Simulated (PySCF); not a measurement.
**Basis-set dependence of population analyses: methyl propanoate**

Species: methyl propanoate, C4H8O2.
Bonds: C1–C2, C2–C3, C3–O4 (double), C3–O5, O5–C6. Hydrogens: H7, H8, H9 on C1; H10, H11 on C2; H12, H13, H14 on C6.

PBE0 throughout (PySCF), one geometry, spherical d and f functions. One conformer (not necessarily the lowest) at the PBE0-D3(BJ)/def2-SVP geometry, without solvent, vibrations or thermal averaging. Atoms taken as equivalent share a column and are averaged. The first 7 of 9 kinds of atom are listed.

Mulliken charges (e):

| basis | functions | C1 | C2 | C3 | O4 | O5 | C6 | H7/H8/H9 |
| --- | --- | --- | --- | --- | --- | --- | --- | --- |
| STO-3G | 38 | -0.230 | -0.165 | +0.238 | -0.242 | -0.195 | -0.133 | +0.085 |
| 6-31G | 70 | -0.484 | -0.390 | +0.536 | -0.426 | -0.509 | -0.252 | +0.177 |
| pcSseg-0 | 70 | -0.634 | -0.574 | +0.678 | -0.495 | -0.643 | -0.331 | +0.241 |
| 6-31G* | 100 | -0.522 | -0.436 | +0.617 | -0.454 | -0.460 | -0.288 | +0.186 |
| def2-SVP | 124 | -0.068 | -0.108 | +0.196 | -0.256 | -0.335 | +0.114 | +0.051 |
| cc-pVDZ | 124 | -0.073 | -0.120 | +0.215 | -0.262 | -0.278 | +0.059 | +0.052 |
| pcSseg-1 | 142 | -0.268 | -0.295 | +0.450 | -0.414 | -0.467 | -0.043 | +0.124 |
| 6-311+G(2d,p) | 210 | -0.567 | -0.122 | +0.446 | -0.470 | -0.327 | -0.213 | +0.155 |
| aug-cc-pVDZ | 210 | +0.474 | +0.266 | +0.641 | -0.559 | -0.530 | +0.809 | -0.108 |
| def2-TZVP | 234 | -0.350 | -0.197 | +0.290 | -0.336 | -0.228 | -0.228 | +0.127 |
| IGLO-III | 290 | -0.328 | -0.245 | +0.487 | -0.462 | -0.272 | -0.229 | +0.122 |
| cc-pVTZ | 292 | -0.289 | -0.195 | +0.293 | -0.310 | -0.205 | -0.122 | +0.104 |
| pcSseg-2 | 328 | -0.043 | -0.048 | +0.440 | -0.427 | -0.373 | +0.126 | +0.035 |

IAO charges (e):

```json
{"basis": "STO-3G", "functions": "38", "C1": "-0.393", "C2": "-0.301", "C3": "+0.266", "O4": "-0.253", "O5": "-0.187", "C6": "-0.262", "H7/H8/H9": "+0.138"}
{"basis": "6-31G", "functions": "70", "C1": "-0.431", "C2": "-0.309", "C3": "+0.467", "O4": "-0.438", "O5": "-0.322", "C6": "-0.252", "H7/H8/H9": "+0.153"}
{"basis": "pcSseg-0", "functions": "70", "C1": "-0.423", "C2": "-0.321", "C3": "+0.467", "O4": "-0.434", "O5": "-0.321", "C6": "-0.230", "H7/H8/H9": "+0.151"}
{"basis": "6-31G*", "functions": "100", "C1": "-0.411", "C2": "-0.305", "C3": "+0.521", "O4": "-0.461", "O5": "-0.342", "C6": "-0.211", "H7/H8/H9": "+0.146"}
{"basis": "def2-SVP", "functions": "124", "C1": "-0.400", "C2": "-0.300", "C3": "+0.515", "O4": "-0.457", "O5": "-0.337", "C6": "-0.201", "H7/H8/H9": "+0.142"}
{"basis": "cc-pVDZ", "functions": "124", "C1": "-0.410", "C2": "-0.304", "C3": "+0.517", "O4": "-0.456", "O5": "-0.338", "C6": "-0.210", "H7/H8/H9": "+0.145"}
{"basis": "pcSseg-1", "functions": "142", "C1": "-0.410", "C2": "-0.304", "C3": "+0.521", "O4": "-0.468", "O5": "-0.344", "C6": "-0.209", "H7/H8/H9": "+0.146"}
{"basis": "6-311+G(2d,p)", "functions": "210", "C1": "-0.423", "C2": "-0.311", "C3": "+0.531", "O4": "-0.476", "O5": "-0.349", "C6": "-0.220", "H7/H8/H9": "+0.150"}
{"basis": "aug-cc-pVDZ", "functions": "210", "C1": "-0.421", "C2": "-0.309", "C3": "+0.530", "O4": "-0.475", "O5": "-0.347", "C6": "-0.218", "H7/H8/H9": "+0.149"}
{"basis": "def2-TZVP", "functions": "234", "C1": "-0.424", "C2": "-0.312", "C3": "+0.535", "O4": "-0.476", "O5": "-0.350", "C6": "-0.218", "H7/H8/H9": "+0.150"}
{"basis": "IGLO-III", "functions": "290", "C1": "-0.425", "C2": "-0.312", "C3": "+0.533", "O4": "-0.477", "O5": "-0.350", "C6": "-0.220", "H7/H8/H9": "+0.151"}
{"basis": "cc-pVTZ", "functions": "292", "C1": "-0.424", "C2": "-0.313", "C3": "+0.533", "O4": "-0.473", "O5": "-0.348", "C6": "-0.219", "H7/H8/H9": "+0.150"}
{"basis": "pcSseg-2", "functions": "328", "C1": "-0.424", "C2": "-0.312", "C3": "+0.534", "O4": "-0.477", "O5": "-0.350", "C6": "-0.218", "H7/H8/H9": "+0.150"}
```

Some averages cover members that differ in this geometry, most widely: H7/H8/H9, Mulliken in aug-cc-pVDZ -0.124 to -0.097 e.

Which scheme is steadiest as the basis changes?

Largest range over the bases for any column: IAO 0.27 e, Mulliken 1.14 e. IAO charges move least and Mulliken charges most, counted in e. Without the minimal STO-3G basis the ranges are IAO 0.07, Mulliken 1.14 e.

How much do the charges still move between the two largest bases, cc-pVTZ and pcSseg-2?

At most, over all atoms: Mulliken 0.248 e, IAO 0.004 e.

What do the same runs give for the total energy, the frontier levels and the dipole moment?

```csv
basis,energy (Eh),HOMO (eV),LUMO (eV),μ (D)
STO-3G,-303.4018,-4.23,3.90,1.10
6-31G,-307.2461,-7.81,0.48,1.62
pcSseg-0,-306.6257,-8.03,0.39,1.63
6-31G*,-307.3462,-7.64,0.77,1.68
def2-SVP,-307.1270,-7.83,0.59,1.67
cc-pVDZ,-307.3699,-7.67,0.72,1.66
pcSseg-1,-307.3209,-7.96,0.46,1.76
"6-311+G(2d,p)",-307.4457,-7.99,0.27,1.78
aug-cc-pVDZ,-307.3916,-7.96,-0.09,1.79
def2-TZVP,-307.4719,-7.95,0.41,1.79
IGLO-III,-307.4786,-7.98,0.34,1.79
cc-pVTZ,-307.4622,-7.90,0.48,1.75
pcSseg-2,-307.4725,-7.99,0.34,1.81
```

The dipole is fixed by the density alone, so its range of 0.71 D shows that the density itself changes with the basis, not only its division among atoms.

Run times: 13 timed runs behind this (inputs of 14 atoms) took 3.1 to 93 s of wall time each (median 22 s), on one thread (processor not recorded). Among them: PBE0/STO-3G NMR shielding, 3.1 s; PBE0/6-31G* NMR shielding, 8.4 s; PBE0/pcSseg-0 NMR shielding, 14 s; PBE0/6-311+G(2d,p) NMR shielding, 23 s; PBE0/IGLO-III NMR shielding, 78 s; PBE0/pcSseg-2 NMR shielding, 93 s. Each time covers all that its run computed.
